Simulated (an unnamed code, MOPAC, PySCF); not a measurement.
Noncovalent pair: H2O (SMILES O) (first 3 atoms) with C2H4 (SMILES C=C); geometry from B3LYP-D3(BJ)/def2-TZVP, rigid monomers moved along the line of their centres of mass till H3···C5 is 3.44 Å.
(charge 0, multiplicity 1):
```xyz
9

O      0.1368     0.0734    -0.5066
H     -0.6768     0.5221    -0.7576
H      0.1165     0.0402     0.4589
C     -0.3421    -0.6136     3.8034
C      0.2862     0.5538     3.8536
H     -1.4216    -0.6824     3.8653
H      0.1977    -1.5474     3.7024
H      1.3658     0.6230     3.7958
H     -0.2539     1.4871     3.9584
```

Interaction energies are E(AB) − E(A) − E(B) at the monomers' geometry in the complex; basis-set methods are counterpoise corrected. Rows marked so take none.

Rows in 3-21G carry no dispersion term and start afresh at each structure. The state that AM1 reach isn't checked.

Codes used: unnamed code (Gaussian orbitals); MOPAC for AM1 (differences of heats of formation); PySCF for 3-21G rows. Values without a source in brackets are computed.

Question: One of these levels gives -0.97 kcal/mol for the interaction energy. Name it.
(A) HF/3-21G (no counterpoise)
(B) AM1
(C) HF/aug-cc-pVTZ

Answer: C, HF/aug-cc-pVTZ. The others give -0.15 (AM1), -1.52 (HF/3-21G (no counterpoise))

The unnamed code is a first-principles code.
